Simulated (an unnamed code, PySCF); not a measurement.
Wanted: the gas-phase enthalpy of formation of Fc1cnccn1 [2-fluoropyrazine] at 298 K. Reaction (SMILES): Fc1cnccn1 [2-fluoropyrazine] + 5 C (CH4) + 2 N (NH3) -> C=C (C2H4) [ethene] + 2 C=N (CH3N) + CC (C2H6) + CF (CH3F) + 2 CN (CH5N) [methanamine]; bond separation energy.

Each molecule is optimised on its own at B3LYP-D3(BJ)/def2-TZVP (unnamed code). Valence correlation only, unless marked. Open shells are spin-unrestricted. No spin-orbit coupling. No relativistic terms. CBS(X,Y): correlation extrapolated as X^-3; Hartree-Fock from the larger set. [CCSD(T)-MP2]/basis is that difference in the basis named. Unstable Hartree-Fock reference: Fc1cnccn1. Thermal terms are rigid-rotor harmonic-oscillator values from B3LYP-D3(BJ) frequencies (unnamed code or PySCF) at 298.15 K and 1 atm. 1 Eh = 627.5095 kcal/mol. PBE is always shown; the other two functionals were drawn at random. The atomisation route leaves out scalar relativity and anharmonic zero-point terms, the atoms' spin-orbit terms, and in the frozen-core level the core correlation. Atomic data: G2/97 table in ASE.

Tabulated enthalpies of formation of the partners: C (CH4) -17.8 kcal/mol, ATcT 1.112; C=C (C2H4) 12.6 kcal/mol, ATcT 1.112; C=N (CH3N) 21.2 kcal/mol, ATcT 1.112; CC (C2H6) -20.0 kcal/mol, ATcT 1.112; CF (CH3F) -56.5 kcal/mol, ATcT 1.112; CN (CH5N) -5.0 kcal/mol, ATcT 1.112; N (NH3) -10.9 kcal/mol, ATcT 1.112.

```tsv
level	computed ΔH of the reaction (kcal/mol)	ΔHf by atomisation and measured atoms (kcal/mol)
PBE/def2-TZVPD (unnamed code)	86.3	-62.8
r2SCAN-D4/def2-TZVPD (unnamed code + dftd4)	91.0	-11.1
wB97M-V/def2-TZVPD (unnamed code)	81.0	-9.2
RI-MP2/CBS(cc-pVTZ,cc-pVQZ)+[CCSD(T)-MP2]/cc-pVTZ (unnamed code)	79.5	2.3
```

**Question.** Derive ΔHf from the reaction at each level, and compare how far the levels part by the two routes.

**Answer.** 
The partners sum to 79.3 kcal/mol (products minus other reactants), so ΔHf = (79.3 - ΔH):
- PBE/def2-TZVPD: -7.0
- r2SCAN-D4/def2-TZVPD: -11.7
- wB97M-V/def2-TZVPD: -1.7
- RI-MP2/CBS(cc-pVTZ,cc-pVQZ)+[CCSD(T)-MP2]/cc-pVTZ: -0.2
All levels span 11.5 kcal/mol by the reaction and 65.1 by atomisation; without PBE they span 11.5 and 13.4. The target has no sound value in the tables used.
